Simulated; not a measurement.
# C₃H₃FO: geometry optimisation

Computed with an electronic-structure code. Level: RHF/def2-SVP.

**1. Starting geometry**

SMILES `FC1=COC1`, 8 atoms, charge 0, spin multiplicity 1.

Atoms are counted from 1 here; the program's logs count them from 0.

Bond lengths: F1–C2 1.328 Å, C2–C3 1.351 Å, C2–C5 1.507 Å, C3–O4 1.405 Å, C3–H6 1.098 Å, O4–C5 1.470 Å, C5–H7 1.110 Å, C5–H8 1.110 Å. Angles: F1–C2–C3 137.7°, F1–C2–C5 133.5°, C3–C2–C5 88.8°, C2–C3–O4 96.0°, C2–C3–H6 142.0°, O4–C3–H6 122.0°, C3–O4–C5 88.3°, C2–C5–O4 87.0°, C2–C5–H7 117.5°, C2–C5–H8 117.5°, O4–C5–H7 110.8°, O4–C5–H8 110.8°, H7–C5–H8 110.7°.

Coordinates:

```csv
atom,x (Å),y (Å),z (Å)
F1,-0.1358,-0.9611,1.8721
C2,-0.0008,-0.2557,0.7545
C3,0.3962,0.9852,0.3973
O4,0.2001,0.8108,-0.9833
C5,-0.2489,-0.5597,-0.7009
H6,0.7662,1.9295,0.8171
H7,0.4162,-1.3015,-1.1900
H8,-1.3011,-0.7047,-1.0227
```

**2. Relaxation**

Input file input.yaml:

```yaml
crystal:
  periodic: [false, false, false]
  atoms:
    - { symbol: F, position_ang: [-0.135826, -0.961076, 1.87208] }
    - { symbol: C, position_ang: [-0.000774, -0.255702, 0.754467] }
    - { symbol: C, position_ang: [0.396217, 0.985183, 0.397309] }
    - { symbol: O, position_ang: [0.200071, 0.810791, -0.983254] }
    - { symbol: C, position_ang: [-0.248874, -0.559722, -0.700929] }
    - { symbol: H, position_ang: [0.766223, 1.929531, 0.817076] }
    - { symbol: H, position_ang: [0.416181, -1.301529, -1.189969] }
    - { symbol: H, position_ang: [-1.301118, -0.704677, -1.02268] }
basis:
  gaussian: { orbitals: def2-SVP }
hamiltonian:
  xc: hf
output:
  forces: true
relax:
  f_tol: 0.003
  max_steps: 120
```

Started as:

```
dft run input.yaml --threads 1 --pin off --max-ram 2560MiB --backend cpu --events-out ev --progress --plain --runs-dir out
```

What time and memory should one allow on 1 thread of Arm Neoverse V2, shared host?

About 10 s, with a peak of 0.15 GiB.
